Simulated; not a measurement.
**C2H6B (SMILES [BH]CC), step by step**

Aim: a series of 8 runs (UHF/STO-3G, UHF/3-21G, UHF/6-31G*) of C2H6B. 

The calculation is run with an electronic-structure code.

## Step 1: The structure to begin with

The species is C2H6B (9 atoms), meant as a doublet with charge 0. As SMILES, `[BH]CC`. Geometry: relaxed at PBE0-D4/def2-TZVP. This is one conformer, not always the lowest. The run starts from this shape.

Bond lengths: B1–C2 1.537 Å, C2–C3 1.524 Å, B1–H4 1.197 Å, C2–H5 1.103 Å, C2–H6 1.103 Å, C3–H7 1.093 Å, C3–H8 1.092 Å, C3–H9 1.092 Å. Some angles: B1–C2–C3 119.1°, B1–C2–H5 105.7°, B1–C2–H6 105.7°, C3–C2–H5 110.9°, C3–C2–H6 110.9°, C2–B1–H4 127.6°, C2–C3–H7 111.8°, C2–C3–H8 110.9°, C2–C3–H9 110.9°, H5–C2–H6 103.0°.

## Step 2: A structure relaxation at UHF/STO-3G (start density atoms) (run 1)

File in.yaml:

```yaml
crystal:
  periodic: [false, false, false]
  atoms:
    - {symbol: B, position_ang: [-1.415300, 0.517300, -0.623600]}
    - {symbol: C, position_ang: [0.077500, 0.346900, -0.300600]}
    - {symbol: C, position_ang: [0.504700, -0.731500, 0.688600]}
    - {symbol: H, position_ang: [-1.915600, 1.307200, -1.370300]}
    - {symbol: H, position_ang: [0.580700, 0.211000, -1.273200]}
    - {symbol: H, position_ang: [0.428600, 1.341200, 0.024500]}
    - {symbol: H, position_ang: [1.588300, -0.746200, 0.828800]}
    - {symbol: H, position_ang: [0.197300, -1.721000, 0.344100]}
    - {symbol: H, position_ang: [0.042200, -0.571000, 1.664600]}
basis:
  gaussian:
    orbitals: STO-3G
total_charge: 0
magnetization:
  spin_polarized: true
  initial_magnetization: 1
hamiltonian:
  xc: hf
relax:
  f_tol: 0.002
output:
  orbitals: {seedname: orbitals}
```

Run with:

```console
$ dft run in.yaml --threads 1 --pin off --max-ram 3480MiB --events-out events.jsonl --progress --plain --runs-dir runs
```

Standard output:

```text
Warning: RAYON_NUM_THREADS=1 ignored (pool sized by the plan → 1); use --threads N
The last accepted step is kept in runs//last_step.txt (removed where the run ends without a failure and the disk answers)
[... 49 lines left out ...]
Total energy: -2791.50661791 eV, -102.5859760571 hartree
[... 9 lines left out ...]
Dipole moment:     0.013918    -0.010557     0.010849 e Å
```

Wall time 2.6 s (1 thread of Arm Neoverse V1, shared host).

Steps, from the record of the run:

```csv
step,energy from the first frame kept (eV),largest force (eV/Å)
1,0.0000,2.2984
2,-0.0892,0.3356
3,-0.0942,0.0736
4,-0.0945,0.0094
5,-0.0945,0.0041
6,-0.0945,0.0004
```

After the run. Bond lengths: B1–C2 1.573 Å, C2–C3 1.545 Å, B1–H4 1.164 Å, C2–H5 1.090 Å, C2–H6 1.090 Å, C3–H7 1.087 Å, C3–H8 1.086 Å, C3–H9 1.086 Å. Some angles: B1–C2–C3 116.3°, B1–C2–H5 108.2°, B1–C2–H6 108.2°, C3–C2–H5 109.1°, C3–C2–H6 109.1°, C2–B1–H4 122.8°, C2–C3–H7 111.1°, C2–C3–H8 111.0°, C2–C3–H9 111.0°, H5–C2–H6 105.4°.

## Step 3: Vibrational wavenumbers at UHF/STO-3G (start density atoms) (run 2)

File job.yaml:

```yaml
basis:
  gaussian:
    orbitals: STO-3G
crystal:
  periodic: [false, false, false]
  atoms:
    - {symbol: B, position_ang: [-1.455043, 0.500648, -0.613885]}
    - {symbol: C, position_ang: [0.084754, 0.370354, -0.320085]}
    - {symbol: C, position_ang: [0.498908, -0.727624, 0.684597]}
    - {symbol: H, position_ang: [-1.892275, 1.288181, -1.351212]}
    - {symbol: H, position_ang: [0.598431, 0.200292, -1.266434]}
    - {symbol: H, position_ang: [0.445723, 1.335112, 0.036721]}
    - {symbol: H, position_ang: [1.576550, -0.742746, 0.824118]}
    - {symbol: H, position_ang: [0.193004, -1.709449, 0.335034]}
    - {symbol: H, position_ang: [0.038348, -0.560867, 1.654045]}
magnetization:
  spin_polarized: true
  initial_magnetization: 1
hamiltonian:
  xc: hf
phonons:
  temperatures: {t_min: 298.15, t_max: 298.15, t_step: 1}
```

Run with:

```console
$ dft run job.yaml --threads 1 --pin off --max-ram 3480MiB --events-out events.jsonl --progress --plain --runs-dir runs
```

Standard output:

```text
Warning: RAYON_NUM_THREADS=1 ignored (pool sized by the plan → 1); use --threads N
[... 295 lines left out ...]
Total energy: -2791.50659971 eV, -102.5859753882 hartree
[... 9 lines left out ...]
Dipole moment:     0.013918    -0.010558     0.010849 e Å
Vibrations: 190.94 247.82 401.95 720.98 925.25 1089.10 1130.54 1225.98 1302.20 1514.65 1622.56 1744.64 1790.25 1846.86 1848.43 3213.85 3562.17 3564.01 3667.19 3742.66 3746.41 cm⁻¹, zero-point energy 2.423794 eV
```

Wall time 12 s (1 thread of Arm Neoverse V1, shared host).

Runs 3 to 6 aren't shown in full; the table further down has their settings and results.

## Step 4: A structure relaxation at UHF/6-31G(d) (Cartesian functions, start density atoms) (run 7)

File molecule.yaml:

```yaml
crystal:
  periodic: [false, false, false]
  atoms:
    - {symbol: B, position_ang: [-1.415300, 0.517300, -0.623600]}
    - {symbol: C, position_ang: [0.077500, 0.346900, -0.300600]}
    - {symbol: C, position_ang: [0.504700, -0.731500, 0.688600]}
    - {symbol: H, position_ang: [-1.915600, 1.307200, -1.370300]}
    - {symbol: H, position_ang: [0.580700, 0.211000, -1.273200]}
    - {symbol: H, position_ang: [0.428600, 1.341200, 0.024500]}
    - {symbol: H, position_ang: [1.588300, -0.746200, 0.828800]}
    - {symbol: H, position_ang: [0.197300, -1.721000, 0.344100]}
    - {symbol: H, position_ang: [0.042200, -0.571000, 1.664600]}
basis:
  gaussian: {orbitals: "6-31G*"}
magnetization: {spin_polarized: true, initial_magnetization: 1}
hamiltonian: {xc: hf}
relax: {f_tol: 0.002}
output: {orbitals: {seedname: orbitals}}
```

Run with:

```console
$ dft run molecule.yaml --threads 1 --pin off --max-ram 3480MiB --events-out events.jsonl --progress --plain --runs-dir runs
```

Standard output, cut to the lines that bear on the results:

```text
Warning: RAYON_NUM_THREADS=1 ignored (pool sized by the plan → 1); use --threads N
[... 1 set-up line as earlier in the session ...]
[... 50 lines left out ...]
Total energy: -2825.47828707 eV, -103.8344118718 hartree
[... 9 lines left out ...]
Dipole moment:     0.136756     0.033324    -0.013008 e Å
```

Run time: 6.6 s. Hardware: 1 thread of Arm Neoverse V1, shared host; peak memory 0.1 GiB.

The path in brief:

```csv
step,energy from the first frame kept (eV),largest force (eV/Å)
1,0.0000,1.1229
2,-0.0226,0.4027
3,-0.0254,0.0406
4,-0.0256,0.0168
5,-0.0256,0.0039
6,-0.0256,0.0012
```

After the run. Bond lengths: B1–C2 1.568 Å, C2–C3 1.533 Å, B1–H4 1.191 Å, C2–H5 1.093 Å, C2–H6 1.093 Å, C3–H7 1.086 Å, C3–H8 1.085 Å, C3–H9 1.085 Å. Some angles: B1–C2–C3 117.5°, B1–C2–H5 107.0°, B1–C2–H6 107.0°, C3–C2–H5 110.2°, C3–C2–H6 110.2°, C2–B1–H4 125.3°, C2–C3–H7 111.5°, C2–C3–H8 111.1°, C2–C3–H9 111.1°, H5–C2–H6 104.2°.

## Step 5: Vibrational wavenumbers at UHF/6-31G(d) (Cartesian functions, start density atoms) (run 8)

File input.yaml:

```yaml
crystal:
  periodic: [false, false, false]
  atoms:
    - symbol: B
      position_ang: [-1.441641, 0.508833, -0.619467]
    - symbol: C
      position_ang: [0.087748, 0.358612, -0.309523]
    - symbol: C
      position_ang: [0.503450, -0.729698, 0.686935]
    - symbol: H
      position_ang: [-1.918102, 1.303412, -1.367470]
    - symbol: H
      position_ang: [0.593914, 0.206947, -1.266483]
    - symbol: H
      position_ang: [0.442009, 1.335594, 0.029590]
    - symbol: H
      position_ang: [1.579734, -0.748976, 0.829915]
    - symbol: H
      position_ang: [0.197688, -1.712594, 0.342632]
    - symbol: H
      position_ang: [0.043601, -0.568230, 1.656771]
basis:
  gaussian: {orbitals: "6-31G*"}
magnetization: {spin_polarized: true, initial_magnetization: 1}
hamiltonian: {xc: hf}
phonons: {temperatures: {t_min: 298.15, t_max: 298.15, t_step: 1}}
```

Run with:

```console
$ dft run input.yaml --threads 1 --pin off --max-ram 3480MiB --events-out events.jsonl --progress --plain --runs-dir runs
```

Standard output:

```text
Warning: RAYON_NUM_THREADS=1 ignored (pool sized by the plan → 1); use --threads N
[... 293 lines left out ...]
Total energy: -2825.47828701 eV, -103.8344118697 hartree
[... 9 lines left out ...]
Dipole moment:     0.136757     0.033325    -0.013009 e Å
Vibrations: 181.81 254.93 367.06 593.91 812.02 978.08 1001.23 1092.94 1173.68 1374.23 1444.61 1559.13 1570.85 1644.59 1648.32 2751.95 3140.67 3164.66 3201.22 3259.20 3264.67 cm⁻¹, zero-point energy 2.137473 eV
```

Wall time 35 s (1 thread of Arm Neoverse V1, shared host); peak memory 0.1 GiB.

## Step 6: The series

```csv
run,level,task,walk f tol,partner,energy (Eh),dipole moment (D),⟨S²⟩,wall time
1,UHF/STO-3G (start density atoms),optimise,0.002,base,-102.585976,0.10,0.752,2.6 s
2,UHF/STO-3G (start density atoms),frequencies,–,base,-102.585975,0.10,0.752,12 s
3,UHF/STO-3G (start density atoms),energy,–,cation,-102.347936,–,–,0.14 s
4,UHF/STO-3G (start density atoms),optimise,–,cation,-102.399367,–,–,4.2 s
5,UHF/3-21G (start density atoms),optimise,0.002,base,-103.260214,0.76,0.752,3.3 s
6,UHF/3-21G (start density atoms),frequencies,–,base,-103.260214,0.76,0.752,14 s
7,"UHF/6-31G* (Cartesian functions, start density atoms)",optimise,0.002,base,-103.834412,0.68,0.752,6.6 s
8,"UHF/6-31G* (Cartesian functions, start density atoms)",frequencies,–,base,-103.834412,0.68,0.752,35 s
```

## Step 7: Summary of results

| quantity | value |
| --- | --- |
| run 8, UHF/6-31G*: total energy | -103.83441 Eh |
| run 8, UHF/6-31G*: dipole moment | 0.68 D |
| run 8, UHF/6-31G*: ⟨S²⟩ | 0.752 |
| run 8, UHF/6-31G*: largest force on an atom | 0.001 eV/Å |
| run 8, UHF/6-31G*: lowest harmonic wavenumber | 182 cm⁻¹ |
| run 8, UHF/6-31G*: highest harmonic wavenumber | 3265 cm⁻¹ |
| run 8, UHF/6-31G*: zero-point energy | 206.2 kJ/mol |
| vertical ionisation energy (to the singlet cation) | 6.477 eV |
| adiabatic ionisation energy (to the singlet cation, no zero-point term) | 5.078 eV |

In words: The vertical ionisation energy comes to 6.48 eV (625 kJ/mol). Only the singlet of the ionised species was computed; a triplet could lie lower. In a minimal basis such a difference can be off by several eV, whatever the method. The adiabatic ionisation energy (to the singlet cation, no zero-point term) is 5.08 eV (117 kcal/mol). In runs 1, 2, 3, 4 the basis is minimal, so the values are rough. All runs together took 78 s, the longest 35 s.
